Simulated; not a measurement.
Consider the substitution at a C–O bond: `CC#COC=S` + `OC=S` → `S=COC=S` + `CC#CO`.

Computed with an electronic-structure code on PBE0-D4/def2-TZVP structures; ΔE is electronic, products minus reactants. CBS: MP2 limit from def2 TZ/QZ plus the TZ coupled-cluster correction, frozen cores. This one scheme is used for every species. Functionals use def2-TZVPP. B3LYP here is the variant with VWN-RPA as its local correlation; programs differ in this. One conformer a species, not always the lowest.

Is it downhill or uphill in electronic energy at CCSD(T)/CBS, and by how much? (An estimate is asked.)

The calculation gave: Uphill: ΔE = +0.07 eV.

What do these levels give: PBE0-D4, ωB97X-V, ωB97M-V, B2PLYP, PBE, r2SCAN, B3LYP, HF/def2-TZVPP, SCS-MP2/def2-TZVPP, CCSD/def2-TZVPP, CCSD(T)/def2-TZVPP, MP2/def2-QZVPP? (Best estimate.)

Computed: PBE0-D4 0.08, ωB97X-V 0.08, ωB97M-V 0.08, B2PLYP 0.08, PBE 0.11, r2SCAN 0.11, B3LYP 0.09, HF/def2-TZVPP 0.09, SCS-MP2/def2-TZVPP 0.05, CCSD/def2-TZVPP 0.06, CCSD(T)/def2-TZVPP 0.05, MP2/def2-QZVPP 0.06 eV.

Largest T1 diagnostic among the species: 0.018.

In def2-TZVPP, CCSD(T) changes the Hartree–Fock value by −0.03 eV (the triples alone add −0.00 eV) and MP2 changes it by −0.04 eV.

Wall times of runs on species here (5 to 10 atoms): PBE0-D4/def2-TZVPP single point (4 runs), 1.3 to 3.6 s each; CCSD(T)/def2-TZVPP single point (4 runs), 5 s to 2.7 min each. They ran on 2 to 4 threads of various AMD EPYC, Arm Neoverse and Intel Xeon processors. The hosts were shared, and the program was a development build.
